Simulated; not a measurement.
## Bulk modulus of GeS (Pnma, No. 62) at several levels of theory

No measured value is used here.

| level (code) | value (GPa) | cell (Å³/atom) |
|---|---|---|
| LDA | [?] | 18.96 |
| PBE | 15.8 | 22.03 |
| PBEsol | 36.2 | 19.57 |
| PBE-D4 | 57.2 | 19.98 |
| PBEsol-D3(BJ) | 44.3 | 18.48 |
| rVV10 | [?] | 22.16 |

Question: Complete the blanks.

Answer: 
- LDA, value (GPa): 42.9
- rVV10, value (GPa): 28.6

LDA: LDA has no dispersion term either, though it tends to give short spacings of layers, chains or molecules. PBE: for a layered or molecular solid the relaxed cell lies over 5 % above the published volume, where the minimum can be shallow. PBE, PBEsol: the cell comes from a level without a dispersion term, which matters for the spacing of layers, chains or molecules. PBE-D4: the equation-of-state fit gives a pressure derivative of about 30, abnormally high, so the stiffness changes steeply with volume and the 57.2 GPa is only rough. Each level is taken at its own relaxed cell. The program's density-functional and Hartree–Fock values are scalar-relativistic unless marked +SOC, with PAW data made under PBE.
